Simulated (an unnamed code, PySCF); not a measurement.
Cohesive energy (eV/atom) of solids drawn from the class of elemental solids other than molecular ones, at two levels: PBE (unnamed code, PySCF; the runs differ in potentials, basis or settings), and PBE0 (unnamed code, PySCF; the runs differ in potentials, basis or settings).

| solid | PBE | PBE0 | shift (eV/atom) |
|---|---|---|---|
| hcp Lu | 4.17 | 3.98 | -0.19 |
| diamond-structure Si | 4.56 | 4.51 | -0.05 |
| diamond-structure Ge | 3.73 | 3.49 | -0.24 |
| bcc Cs | 0.71 | 0.66 | -0.05 |
| bcc K | 0.87 | 0.82 | -0.05 |
| bcc Li | 1.61 | 1.54 | -0.07 |
| fcc Ca | 1.91 | 1.79 | -0.12 |
| bcc Na | 1.08 | 1.03 | -0.05 |
| fcc Cu | 3.52 | 3.08 | -0.44 |
| body-centred tetragonal In | 2.32 | 2.28 | -0.04 |

The shifts run from -0.44 eV/atom to -0.04 eV/atom, with a median of -0.06 eV/atom.

Of 10 rows, PBE0 is the larger in 0 and the smaller in 10.

The unnamed code's runs of these crystals have no spin polarisation.

Spin–orbit coupling is left out, also for the solids with elements from indium on (hcp Lu, bcc Cs, body-centred tetragonal In); its size isn't shown.

Exact exchange on metals is sensitive to the k mesh.

Free atoms are spin-polarised, in the lowest state found; at levels without +SOC their spin–orbit coupling is left out. The solid named is at each level's own relaxed cell; a reference phase can be a single point on another level's cell. The unnamed code's density-functional and Hartree–Fock values are scalar-relativistic unless marked +SOC, with PAW data made under PBE.
